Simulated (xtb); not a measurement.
xtb input:

```bash
xtb mol.xyz --gfn 2 --ohess tight --chrg 0 --uhf 2
```
mol.xyz:
```
8

C     -0.77521094     0.08788086    -0.00883303
C      0.73521002    -0.12071311    -0.00767691
H     -1.20492123    -0.58131169    -0.76296660
H     -0.95387747     1.09326721    -0.31384816
H     -1.15555387    -0.08374540     0.97449354
H      1.01975655    -1.12144591     0.30918998
H      1.24132322     0.56064266     0.77595876
H      1.18034902     0.12550498    -0.95730421
```

What final total energy does it print?

-7.13667 Eh (GFN2-xTB). With `--uhf 2` this is the triplet, not ethane's singlet ground state, and the molecule does not stay intact: one C–H bond breaks during the optimisation, so the energy is that of an ethyl radical with a loosely attached H atom.
